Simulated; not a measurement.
# What a trial cell of ZrCu2 relaxes into

Theory: DFT PBE, scalar-relativistic, plane waves, PAW. Cutoff 420 eV, Γ-centred k mesh, Gaussian smearing, no spin polarisation in the final step.

The start puts ZrCu2 on the rutile structure type (P4_2/mnm, No. 136), with Zr in place of Ti, Cu in place of O, at a guessed volume.

```
CELL_PARAMETERS angstrom
5.26679 0.00000 0.00000
0.00000 5.26679 0.00000
0.00000 0.00000 3.39235
ATOMIC_POSITIONS crystal
Zr 0.00000 0.00000 0.00000
Zr 0.50000 0.50000 0.50000
Cu 0.30600 0.30600 0.00000
Cu 0.19400 0.80600 0.50000
Cu 0.69400 0.69400 0.00000
Cu 0.80600 0.19400 0.50000
```

Cell and atoms relax at zero pressure; the relaxation can't lower the symmetry of the start. After a coarse first stage the cell is made exact in the group found at 0.06 Å.

The zero of energy is the elements' standard structures at the same level; no fitted shifts are applied.

Task: Describe the relaxed structure.

Result: It keeps P4_2/mnm (No. 136), but not the shape of the type it started on. Conventional cell: a = 5.121 Å, c = 4.808 Å. Around Zr lie 2 Cu at 2.47 Å and 4 Cu at 2.67 Å; around Cu lie 1 Cu at 2.31 Å, 1 Zr at 2.47 Å and 2 Zr at 2.67 Å.

```
Zr Cu
1.0
     5.12137    0.00000    0.00000
     0.00000    5.12137    0.00000
     0.00000    0.00000    4.80775
Zr Cu
2 4
Cartesian
  0.0000 0.0000 0.0000
  2.5607 2.5607 2.4039
  1.7455 1.7455 0.0000
  0.8152 4.3062 2.4039
  3.3759 3.3759 0.0000
  4.3062 0.8152 2.4039
```

Task: What are its volume, energy, density and gap?

Result: The volume per atom is 21.02 Å³. The density is 5.75 g/cm³, the energy over the elements is 0.84 eV/atom and the gap on the 8×8×8 mesh is 0 eV (a metal).

The final run used a 8×8×8 mesh on its 6-atom cell and 0.10 eV smearing. The k mesh leaves about 4 meV/atom of noise in metals. A structure relaxed within its symmetry needn't be a true minimum.

Timing: 5 timed runs behind this took 5.4 s to 6.9 min of wall time each (median 17 s), on one thread (processor not recorded). For example: PBE single point, 17 s; PBE cell relaxation (2 runs), 4.3 to 6.9 min each. Launch command of the longest: `dft run input.yaml --threads 1 --pin off --max-ram 2560MiB --backend cpu --events-out ev --progress --plain --runs-dir out`. The times give a sense of scale, and aren't a controlled comparison. The program was a development build.
